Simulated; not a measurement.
Compare A (`CCCNC`) with its isomer B (`CCN(C)C`).

Isolated molecules relaxed with PBE0-D4/def2-TZVP; ΔE leaves out vibrations. CBS: MP2 limit from def2 TZ/QZ plus the TZ coupled-cluster correction, frozen cores. Functionals use def2-TZVPP. B3LYP here is the variant with VWN-RPA as its local correlation; programs differ in this. One conformer a species, not always the lowest.

Problem. Which is lower in electronic energy at CCSD(T)/CBS, and by how much? (An estimate is asked.)

Solution. Computed: A, by 16.6 kJ/mol.

Problem. Give E(B) − E(A) in kJ/mol with PBE0-D4, LDA (SPW92), CCSD(T)/def2-TZVPP, HF/def2-TZVPP, B3LYP, PBE-D4, CCSD(T)/def2-SVP. (Estimate.)

Solution. Computed: PBE0-D4 17.5, LDA (SPW92) 11.2, CCSD(T)/def2-TZVPP 15.6, HF/def2-TZVPP 19.9, B3LYP 17.3, PBE-D4 15.7, CCSD(T)/def2-SVP 15.6. None reverses the order clearly.

Problem. Does the order hold for the free energy at 298.15 K (harmonic terms from PBE0-D4)? (Best estimate.)

Solution. The calculation gave: Yes: G(B) − G(A) = +15.9 kJ/mol, for one conformer each.

Largest T1 diagnostic: 0.009.

Leaving LDA and LC-ωPBE aside and taking each functional with its dispersion term where it has one, the values, not all of them listed here, spread over 3.2 kJ/mol, from BLYP-D4 to PBE0-D4. LDA lies −5.4 kJ/mol from PBE without D4. In def2-TZVPP, CCSD(T) changes the Hartree–Fock value by −4.3 kJ/mol (the triples alone add −1.4 kJ/mol) and MP2 changes it by −4.9 kJ/mol.

Wall times of runs on species here (16 atoms): BLYP-D4/def2-TZVPP single point (2 runs), 1.9 to 6.5 s each on 2 to 4 threads; CCSD(T)/def2-TZVPP single point (2 runs), 7.5 s to 5.9 min each on 2 to 4 threads, plus one NVIDIA H100 GPU for one of the runs. The processor was Intel Xeon Platinum 8581C (where recorded). Some hosts and some GPUs were shared, and the program was a development build.
